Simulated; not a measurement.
# Cu2Si: from a trial structure to a relaxed crystal

Theory: DFT PBE, scalar-relativistic, plane waves, PAW. Cutoff 420 eV, Γ-centred k mesh, Gaussian smearing, no spin polarisation in the final step.

Cu2Si was placed on the rutile structure type (P4_2/mnm, No. 136), with Si in place of Ti, Cu in place of O, at a guessed volume.

```xyz
6
Lattice="5.1110 0.0000 0.0000 0.0000 5.1110 0.0000 0.0000 0.0000 3.2920" Properties=species:S:1:pos:R:3 pbc="T T T"
Si    0.0000    0.0000    0.0000
Si    2.5555    2.5555    1.6460
Cu    1.5640    1.5640    0.0000
Cu    0.9915    4.1195    1.6460
Cu    3.5470    3.5470    0.0000
Cu    4.1195    0.9915    1.6460
```

Cell and atoms relax at zero pressure; the relaxation can't lower the symmetry of the start. After a coarse first stage the cell is made exact in the group found at 0.06 Å.

The zero of energy is the elements' standard structures at the same level; no fitted shifts are applied.

Task: Which crystal results?

Result: It keeps P4_2/mnm (No. 136), but not the shape of the type it started on. Conventional cell: a = 4.871 Å, c = 4.140 Å. Si has 2 Cu at 2.25 Å and 4 Cu at 2.39 Å; Cu has 1 Si at 2.25 Å, 1 Cu at 2.39 Å and 2 Si at 2.39 Å.

```xyz
6
Lattice="4.8713 0.0000 0.0000 0.0000 4.8713 0.0000 0.0000 0.0000 4.1402" Properties=species:S:1:pos:R:3 pbc="T T T"
Si    0.0000    0.0000    0.0000
Si    2.4356    2.4356    2.0701
Cu    1.5916    1.5916    0.0000
Cu    0.8440    4.0273    2.0701
Cu    3.2796    3.2796    0.0000
Cu    4.0273    0.8440    2.0701
```

Task: What are its volume, energy, density and gap?

Result: The volume per atom is 16.37 Å³, the density is 5.25 g/cm³ and the energy over the elements is 0.39 eV/atom. The gap on the 8×8×10 mesh is 0 eV (a metal).

The final run used a 8×8×10 mesh on its 6-atom cell and 0.10 eV smearing. The k mesh leaves about 4 meV/atom of noise in metals. Symmetry constrained the relaxation, so the result can be a saddle point. The steps took about 3 core-minutes in all.